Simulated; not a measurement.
Input (B3LYP-D3(BJ)/def2-TZVP):

Input:
```yaml
crystal:
  periodic: [false, false, false]
  atoms:
    - {symbol: Cl, position_ang: [-0.00412963, -0.01465707, 0.98763854]}
    - {symbol: Cl, position_ang: [0.03732324, 0.00167014, -0.97317670]}
basis:
  gaussian:
    orbitals: def2-TZVP
hamiltonian:
  xc: b3lyp
  dispersion: d3bj
total_charge: 1
magnetization: {spin_polarized: true, initial_magnetization: 1}
relax: {f_tol: 0.002, max_steps: 150}
```

Output:

```
Functional definition: B3LYP
integrals: 0.01 GiB planned
526 factors; their error is unknown
mean field: 0.23 GiB planned
mean field evaluation 1: about -25033.8826 eV, gradient 1.3e1 eV
mean field evaluation 2: about -25034.1370 eV, gradient 1.1e1 eV
mean field evaluation 4: about -25034.5233 eV, gradient 4.0e-1 eV
mean field evaluation 8: about -25034.5827 eV, gradient 9.5e-4 eV
mean field -25034.58266132 eV, -920.0039437538 hartree, gradient 1.3e-5 eV, S^2 0.753905; 0 other end points of the search recorded, 0 dependent functions left out
the calculation of the forces begins
reference -25034.58283063 eV, -920.0039499758 hartree; 17, 16 occupied and 57, 58 virtual orbitals, 526 factors
relax step   1: F+E_penalty+E_count = -25034.63875951 eV  Δ(F+E_penalty+E_count) = +0.000e0 eV  max|allowed force component| = 1.172e0 eV/Å  Δτ_max = 0.0000 Å  (29 SCF iters, accepted)
these checks for a lower state are left out or cut short: starts, cluster_reference, orbital_swaps, neighbouring_geometries, increment
integrals: 0.01 GiB planned
526 factors; their error is unknown
mean field: 0.23 GiB planned
mean field evaluation 16: about -25034.5547 eV, gradient 1.2e-2 eV
mean field -25034.61390797 eV, -920.0050920472 hartree, gradient 5.3e-5 eV, S^2 0.753953; 0 other end points of the search recorded, 0 dependent functions left out
the calculation of the forces begins
reference -25034.61407598 eV, -920.0050982212 hartree; 17, 16 occupied and 57, 58 virtual orbitals, 526 factors
relax step   2: F+E_penalty+E_count = -25034.67010978 eV  Δ(F+E_penalty+E_count) = -3.135e-2 eV  max|allowed force component| = 5.433e-2 eV/Å  Δτ_max = 0.0246 Å  (28 SCF iters, accepted)
these checks for a lower state are left out or cut short: starts, cluster_reference, orbital_swaps, neighbouring_geometries, increment
integrals: 0.01 GiB planned
526 factors; their error is unknown
mean field: 0.23 GiB planned
mean field -25034.61396099 eV, -920.0050939956 hartree, gradient 4.0e-5 eV, S^2 0.753955; 0 other end points of the search recorded, 0 dependent functions left out
the calculation of the forces begins
reference -25034.61412894 eV, -920.0051001675 hartree; 17, 16 occupied and 57, 58 virtual orbitals, 526 factors
relax step   3: F+E_penalty+E_count = -25034.67016706 eV  Δ(F+E_penalty+E_count) = -5.728e-5 eV  max|allowed force component| = 2.010e-3 eV/Å  Δτ_max = 0.0011 Å  (23 SCF iters, accepted)
these checks for a lower state are left out or cut short: starts, cluster_reference, orbital_swaps, neighbouring_geometries, increment
integrals: 0.01 GiB planned
526 factors; their error is unknown
mean field: 0.23 GiB planned
mean field -25034.61396126 eV, -920.0050940054 hartree, gradient 1.9e-5 eV, S^2 0.753955; 0 other end points of the search recorded, 0 dependent functions left out
the calculation of the forces begins
reference -25034.61412921 eV, -920.0051001775 hartree; 17, 16 occupied and 57, 58 virtual orbitals, 526 factors
relax step   4: F+E_penalty+E_count = -25034.67016694 eV  Δ(F+E_penalty+E_count) = +1.274e-7 eV  max|allowed force component| = 3.252e-3 eV/Å  Δτ_max = 0.0001 Å  (22 SCF iters, rejected (line search))
these checks for a lower state are left out or cut short: starts, cluster_reference, orbital_swaps, neighbouring_geometries, increment
integrals: 0.01 GiB planned
526 factors; their error is unknown
mean field: 0.23 GiB planned
mean field evaluation 32: about -25034.6140 eV, gradient 2.7e-3 eV
mean field -25034.61396122 eV, -920.0050940040 hartree, gradient 2.0e-5 eV, S^2 0.753955; 0 other end points of the search recorded, 0 dependent functions left out
the calculation of the forces begins
reference -25034.61412916 eV, -920.0051001759 hartree; 17, 16 occupied and 57, 58 virtual orbitals, 526 factors
relax step   5: F+E_penalty+E_count = -25034.67016714 eV  Δ(F+E_penalty+E_count) = -7.675e-8 eV  max|allowed force component| = 9.464e-6 eV/Å  Δτ_max = 0.0000 Å  (20 SCF iters, accepted)
integrals: 0.01 GiB planned
526 factors; their error is unknown
mean field: 0.23 GiB planned
mean field -25034.61396122 eV, -920.0050940040 hartree, gradient 2.0e-5 eV, S^2 0.753955; 1 other end points of the search recorded, 0 dependent functions left out
the calculation of the forces begins
reference -25034.61412916 eV, -920.0051001759 hartree; 17, 16 occupied and 57, 58 virtual orbitals, 526 factors
Total energy: -25034.67033509 eV, -920.0071657054 hartree
Atom 0 at    -0.003587    -0.014443     0.961973 Å, force     0.000000     0.000000    -0.000009 eV/Å
Atom 1 at     0.036781     0.001456    -0.947511 Å, force    -0.000000    -0.000000     0.000009 eV/Å
Dipole moment:    -0.000000    -0.000000     0.000000 e Å
```
